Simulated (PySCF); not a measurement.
dihydrogen (H₂), singlet, at the geometry of the source list.

Input for PySCF:
```python
from pyscf import gto, scf, dft
from pyscf.prop import polarizability

mol = gto.Mole()
mol.atom = '''
    H     0.00000000    0.00000000    0.36858300
    H     0.00000000    0.00000000   -0.36858300
'''
mol.basis = '6-31g'
mol.verbose = 4
mol.build()

mf = dft.RKS(mol)
mf.xc = 'pbe'
mf.kernel()
alpha = mf.Polarizability().polarizability()[2, 2]
print('alpha_zz =', alpha)
```

Q: Give the HOMO-LUMO gap at the level PBE/6-31G, polarisability.

A: 12.58 eV
